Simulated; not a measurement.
Molecular dynamics of BH4NO

The input (input.yaml):

```yaml
crystal:
  periodic: [false, false, false]
  atoms:
    - { symbol: B, position_ang: [0.014803, -0.04569, 0.034201] }
    - { symbol: "N", position_ang: [-0.024645, -0.044244, 1.448028] }
    - { symbol: H, position_ang: [-0.84477, -0.266409, 2.013807] }
    - { symbol: H, position_ang: [0.797743, 0.18587, 2.003192] }
    - { symbol: H, position_ang: [1.056748, 0.23522, -0.531013] }
    - { symbol: O, position_ang: [-1.056607, -0.345528, -0.775809] }
    - { symbol: H, position_ang: [-1.864672, -0.565919, -0.278907] }
basis:
  gaussian: { orbitals: def2-SVP }
hamiltonian:
  xc: pbe
  dispersion: d4
md:
  timestep: 0.5
  n_steps: 250
  ensemble: nve
  temperature: 1500.0
  initial_velocities: maxwell_boltzmann
  seed: 700294
  masses: [{ species: H, mass: 2.014 }]
```

Run as:

```bash
$ dft run input.yaml --threads 1 --pin off --max-ram 2048MiB --backend cpu --events-out ev --progress --plain --runs-dir out
```

It starts from a relaxed structure.

Output, in part (step lines, the closing report, with atoms numbered from 0):

```
md step     0: t =     0.00 fs  T =  1500.0 K  F+E_penalty+E_count = -4272.49924297 eV  E_kin = 0.969450 eV  conserved = -4271.52979298 eV  (24 SCF iters)
[... lines left out ...]
Total energy: -4271.82236452 eV, -156.9865763511 hartree
Atom 0 at     0.136846    -0.089302     0.017559 Å, force    -3.094441    -0.271633    -1.508350 eV/Å
Atom 1 at    -0.094496    -0.039215     1.411680 Å, force     0.381409     0.055562     0.846998 eV/Å
Atom 2 at    -0.519830    -0.730394     2.012858 Å, force    -1.023393    -0.682660    -0.457395 eV/Å
Atom 3 at     0.436557     0.463194     2.090680 Å, force     1.397473     0.855018     0.223913 eV/Å
Atom 4 at     1.133115     0.149048    -0.635768 Å, force     0.058805     0.063121     0.236043 eV/Å
Atom 5 at    -1.088039    -0.333838    -0.750047 Å, force     2.175530     0.171753     0.745778 eV/Å
Atom 6 at    -1.824357    -0.186844    -0.123224 Å, force     0.104616    -0.191162    -0.086986 eV/Å
Dipole moment:    -0.077323    -0.004482     0.656458 e Å
```

The steps, from the saved trajectory:

| time (fs) | T (K) | potential energy less start (eV) | conserved less start (meV/atom) |
| --- | --- | --- | --- |
| 0 | 1500 | 0.000 | 0.00 |
| 4 | 805 | 0.451 | 0.23 |
| 8 | 737 | 0.494 | 0.12 |
| 12 | 768 | 0.474 | 0.11 |
| 16 | 496 | 0.650 | 0.24 |
| 20 | 798 | 0.455 | 0.12 |
| 24 | 741 | 0.491 | 0.10 |
| 28 | 282 | 0.789 | 0.26 |
| 32 | 561 | 0.608 | 0.13 |
| 36 | 753 | 0.483 | 0.10 |
| 40 | 642 | 0.556 | 0.23 |
| 44 | 1082 | 0.271 | 0.08 |
| 48 | 1059 | 0.286 | 0.11 |
| 52 | 690 | 0.525 | 0.23 |
| 56 | 862 | 0.414 | 0.15 |
| 60 | 998 | 0.325 | 0.10 |
| 64 | 705 | 0.515 | 0.22 |
| 68 | 786 | 0.462 | 0.07 |
| 72 | 398 | 0.714 | 0.21 |
| 76 | 295 | 0.780 | 0.23 |
| 80 | 835 | 0.430 | 0.10 |
| 84 | 856 | 0.417 | 0.12 |
| 88 | 487 | 0.656 | 0.21 |
| 92 | 629 | 0.564 | 0.19 |
| 96 | 934 | 0.367 | 0.08 |
| 100 | 824 | 0.439 | 0.21 |
| 104 | 1123 | 0.244 | 0.10 |
| 108 | 1011 | 0.317 | 0.12 |
| 112 | 681 | 0.531 | 0.22 |
| 116 | 776 | 0.469 | 0.12 |
| 120 | 558 | 0.610 | 0.17 |
| 124 | 418 | 0.701 | 0.22 |

All steps were run. The conserved energy stayed within 0.32 meV per atom of its start (net change 0.2 meV per atom), so the integration is sound. Over the second half the temperature averaged 0.47 of the 1500 K drawn at the start: a run that starts near a minimum puts about half its kinetic energy into the potential. A run of 0.12 ps of so small a system gives no equilibrium averages.

The same pairs are bonded in the first frame and the last. Pairs count as bonded within 1.25 times the sum of covalent radii (0.12 Å more for H–H).

Last frame:

```xyz
7
Properties=species:S:1:pos:R:3
B 0.137 -0.089 0.018
N -0.095 -0.039 1.412
H -0.520 -0.730 2.013
H 0.437 0.463 2.091
H 1.133 0.149 -0.636
O -1.088 -0.334 -0.750
H -1.824 -0.187 -0.123
```

Time of the run: 2.4 min on 1 thread of Intel(R) Xeon(R) 6975P-C (Granite Rapids), with other jobs on the host, peak memory 0.12 GiB.
